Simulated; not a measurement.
C$_{2}$H$_{3}$O$_{2}$, charge -1, singlet, at the geometry of the source list (a gas-phase anion, which may not be bound at this level); the program with WB97X/STO-3G.

The input:
Input:
```yaml
crystal:
  periodic: [false, false, false]
  atoms:
    - {symbol: C, position_ang: [-1.05528800, -0.06733800, 0.00000000]}
    - {symbol: O, position_ang: [-0.83509800, -1.26168100, 0.00000000]}
    - {symbol: O, position_ang: [-0.12407900, 0.90336900, 0.00000000]}
    - {symbol: H, position_ang: [-2.05243900, 0.39112600, 0.00000000]}
    - {symbol: C, position_ang: [1.23282000, 0.41381500, 0.00000000]}
    - {symbol: H, position_ang: [1.41704200, -0.18964400, 0.88939700]}
    - {symbol: H, position_ang: [1.41704200, -0.18964400, -0.88939700]}
basis:
  gaussian:
    orbitals: STO-3G
hamiltonian:
  xc: {name: wB97X}
total_charge: -1
```

The log (banner, timings and long lists left out):

```
Functional definition: wB97X
329 factors; integrals over basis functions are off by at most 2.5e-5 eV
115 factors; integrals over basis functions are off by at most 2.0e-6 eV
mean field evaluation 1: about -6122.2507 eV, gradient 3.6e1 eV
mean field evaluation 2: about -6122.2028 eV, gradient 4.3e1 eV
mean field evaluation 4: about -6126.3697 eV, gradient 2.1e0 eV
mean field evaluation 8: about -6126.3522 eV, gradient 2.6e-2 eV
mean field -6126.35222929 eV, -225.1392918356 hartree, gradient 3.3e-5 eV, S^2 0.000000; 0 other end points of the search recorded, 0 dependent functions left out
reference -6126.35221548 eV, -225.1392913283 hartree; 16, 16 occupied and 7, 7 virtual orbitals, 329 factors
Total energy: -6126.35221548 eV, -225.1392913283 hartree
```
